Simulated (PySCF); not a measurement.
# CCSD(T)/STO-3G run of CH3N (methanimine)

Aim: the vertical ionisation energy of CH3N (methanimine) at CCSD(T)/STO-3G, from 2 runs. The job is set up through a Python script.

The results are computed with PySCF 2.14.0.

7 further runs of the same task are left out: 7 set aside as unsound or not needed.

**1. Starting point**

CH3N: 5 atoms, total charge 0, spin state singlet. SMILES: `C=N`. Geometry: relaxed at PBE0-D4/def2-TZVP.

Bond lengths: C1–N2 1.261 Å, C1–H3 1.096 Å, C1–H4 1.092 Å, N2–H5 1.021 Å. Angles: C1–N2–H5 111.0°, N2–C1–H3 124.9°, N2–C1–H4 118.8°, H3–C1–H4 116.3°.

**2. The energy at CCSD(T)/STO-3G**

The input, calc.py:

```python
from pyscf import gto, scf, cc

mol = gto.M(
    atom='''
C     -0.037200    -0.386500     0.038000
N      0.623200     0.654300    -0.225900
H     -1.090200    -0.400600     0.342700
H      0.457500    -1.356900    -0.036200
H      0.046700     1.489800    -0.118600
''',
    charge=0,
    max_memory=1860,
    basis='sto-3g',
    verbose=3,
)

mf = scf.RHF(mol)
mf.conv_tol = 1e-10
mf.kernel()
if not mf.converged:
    mf = mf.newton().run(mf.mo_coeff, mf.mo_occ)

mycc = cc.CCSD(mf, frozen=2)
mycc.kernel()
e_t = mycc.ccsd_t()
e_final = mycc.e_tot + e_t
print('E(%s) = %.9f' % ('CCSD(T)', e_final))
```

Command:

```sh
$ OMP_NUM_THREADS=1 python calc.py
```

Log:

```text
converged SCF energy = -92.8219509806737
E(CCSD) = -92.97309558173831  E_corr = -0.1511446010645645
CCSD(T) correction = -0.00100648304836302
E(CCSD(T)) = -92.974102065
```

It took 0.56 s on 1 thread of Intel Xeon Platinum 8488C (Sapphire Rapids), shared host; peak memory 0.1 GiB.

**3. The doublet cation**

The input, input.py:

```python
from pyscf import gto, scf, cc

mol = gto.M(
    atom='''
C     -0.070298    -0.730379     0.071810
N      1.177677     1.236448    -0.426889
H     -2.060179    -0.757024     0.647609
H      0.864550    -2.564169    -0.068408
H      0.088250     2.815314    -0.224122
''',
    charge=1,
    unit='bohr',
    basis='sto-3g',
    max_memory=1860,
    spin=1,
    verbose=3,
)

myscf = scf.UHF(mol)
myscf.conv_tol = 1e-10
myscf.kernel()
if not myscf.converged:
    myscf = myscf.newton().run(myscf.mo_coeff, myscf.mo_occ)

mycc = cc.CCSD(myscf, frozen=2)
mycc.kernel()
e_t = mycc.ccsd_t()
energy = mycc.e_tot + e_t
print(f'total energy: {energy:.8f} hartree')
```

Command:

```sh
$ OMP_NUM_THREADS=1 python input.py
```

Log:

```text
converged SCF energy = -92.5439031056399  <S^2> = 0.96810896  2S+1 = 2.2073595
E(UCCSD) = -92.67595887584437  E_corr = -0.1320557702044547
UCCSD(T) correction = -0.00181674261227727
total energy: -92.67777562 hartree
```

Wall time 0.76 s (1 thread of Intel Xeon Platinum 8488C (Sapphire Rapids), shared host); peak memory 0.1 GiB.

**4. Results**

Level: CCSD(T)/STO-3G, 2 core orbitals frozen.

| quantity | value |
| --- | --- |
| singlet CH3N: total energy | -92.97410 Eh |
| singlet CH3N: dipole moment (Hartree–Fock density) | 1.83 D |
| singlet CH3N: HOMO energy (Hartree–Fock orbitals) | -9.75 eV |
| singlet CH3N: LUMO energy (Hartree–Fock orbitals) | 8.13 eV |
| singlet CH3N: HOMO–LUMO gap (Hartree–Fock orbitals) | 17.88 eV |
| singlet CH3N: correlation energy (2 core orbitals frozen) | -152.2 mEh |
| singlet CH3N: (T) correction | -1.01 mEh |
| singlet CH3N: T1 diagnostic | 0.005 |
| doublet cation: total energy | -92.67778 Eh |
| doublet cation: HOMO energy (Hartree–Fock orbitals) (highest over α and β) | -21.15 eV |
| doublet cation: LUMO energy (Hartree–Fock orbitals) (lowest over α and β) | -5.70 eV |
| doublet cation: correlation energy (2 core orbitals frozen) | -133.9 mEh |
| doublet cation: (T) correction | -1.82 mEh |
| doublet cation: ⟨S²⟩ of the reference determinant | 0.968 |
| doublet cation: T1 diagnostic | 0.048 |
| vertical ionisation energy (to the doublet cation) | 8.063 eV |

**Reading.** Removing an electron at fixed nuclei costs 8.06 eV (186 kcal/mol). In a minimal basis such a difference can be off by several eV, whatever the method. The triples (singlet CH3N) make up 0.7 % of the correlation energy. ⟨S²⟩ (doublet cation) is 0.97 where a pure doublet has 0.75: the reference is spin-contaminated. The T1 diagnostic (doublet cation) of 0.048 is above the customary mark for such species, so a single reference may not serve. Mulliken charges (doublet cation) of the mean-field density run from +0.04 on N2 to +0.38 on H5.
